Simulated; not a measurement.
A first try at a relaxed scan of one distance of CH4SSi, SMILES CS[SiH], using the program through its Python package.

Contents of `ch4ssi.xyz`:
```text
7

C    -0.81380    0.64340   -0.30670
S    -0.13130   -0.35430    0.96050
Si    1.62870   -1.11280    0.03230
H    -1.71570    1.13600    0.05780
H    -0.18260    1.49470   -0.61020
H    -1.09850    0.11390   -1.20980
H     2.37440   -1.98880    1.03040
```

The script, `relaxed_scan.py`:
```python
import dft
import numpy as np

BASIS = "def2-SVP"
FUNCTIONAL = "pbe0"
DISPERSION = "d4"
SMEARING = "fermi_dirac"
SIGMA = 0.1


def main() -> None:
    ch4ssi = dft.Crystal.molecule_from_extxyz("ch4ssi.xyz")

    calc = ch4ssi.calculation()
    calc = calc.basis(gaussian=BASIS)
    calc = calc.functional(FUNCTIONAL, dispersion=DISPERSION)
    calc = calc.occupations(SMEARING, width=SIGMA)
    symbols = [site.symbol for site in ch4ssi.cartesian_sites]
    pairs = [(0, 1), (0, 3), (0, 4), (0, 5), (1, 2), (2, 6)]
    print("held (A)   E (eV)        ", "  ".join(f"{symbols[i]}{i}-{symbols[j]}{j}" for i, j in pairs))
    for length in [1.0, 1.08, 1.17, 1.3, 1.46]:
        summary = calc.relax(constraints=[dft.DistanceConstraint((0, 5), at=length)], force_tolerance=0.02, max_steps=60).run(threads=1).report
        xyz = np.array(summary["positions_ang"])
        print(f"{length:6.2f} {summary['free_energy_ev']:14.5f}  ", "  ".join(f"{np.linalg.norm(xyz[i] - xyz[j]):.3f}" for i, j in pairs))


if __name__ == "__main__":
    main()
```

Output of `python relaxed_scan.py`:
```text
held (A)   E (eV)         C0-S1  C0-H3  C0-H4  C0-H5  S1-Si2  Si2-H6
Traceback (most recent call last):
  File "relaxed_scan.py", line 28, in <module>
    main()
    ~~~~^^
  File "relaxed_scan.py", line 22, in main
    summary = calc.relax(constraints=[dft.DistanceConstraint((0, 5), at=length)], force_tolerance=0.02, max_steps=60).run(threads=1).report
              ~~~~~~~~~~~~~~~~~~~~~~~~~~~~~~~~~~~~~~~~~~~~~~~~~~~~~~~~~~~~~~~~~~~~~~~~~~~~~~~~~~~~~~~~~~~~~~~~~~~~~~~~~~~~~~^^^^^^^^^^^
  ...
dft.RefusalError: invalid value for `basis.gaussian`: such a run doesn't read scf.occupations; remove what it names
```
(Library frames cut from the traceback.)

Why does it end like this?

The fault: in this program a Gaussian-basis run takes no smearing. The change:

```diff
--- before
+++ after
@@ -6,4 +6,2 @@
 DISPERSION = "d4"
-SMEARING = "fermi_dirac"
-SIGMA = 0.1
 
@@ -16,3 +14,2 @@
     calc = calc.functional(FUNCTIONAL, dispersion=DISPERSION)
-    calc = calc.occupations(SMEARING, width=SIGMA)
     symbols = [site.symbol for site in ch4ssi.cartesian_sites]
```

After the fix:

```console
$ python relaxed_scan.py
held (A)   E (eV)         C0-S1  C0-H3  C0-H4  C0-H5  S1-Si2  Si2-H6
DeckWarning: relax.constraints: the input's atoms, or those drawn, lie off the distances that are held; a relaxation that starts there is brought onto them ahead of its first SCF, by positions alone, an atom by 4.25e-2 Å at the most. With the symmetry detection on, the symmetry is detected on the input's atoms as so [...]
  1.00   -19799.35258   1.827  1.098  1.098  1.000  2.113  1.531
  1.08   -19799.54550   1.824  1.099  1.098  1.080  2.114  1.532
  1.17   -19799.47459   1.820  1.098  1.098  1.170  2.114  1.531
  1.30   -19799.07439   1.814  1.098  1.098  1.300  2.114  1.531
  1.46   -19798.38792   1.804  1.097  1.097  1.460  2.116  1.531
```
(Warnings from the package without file and line, shortened, repeats left out.)

Notes:
- Total energies depend on the basis set; only differences at equal settings carry meaning.
- The energies are electronic: no zero-point or thermal terms, and the basis set is short of its limit.
- Run time: 81 s on 1 thread of Arm Neoverse V1 (shared host), peak memory 0.21 GiB.
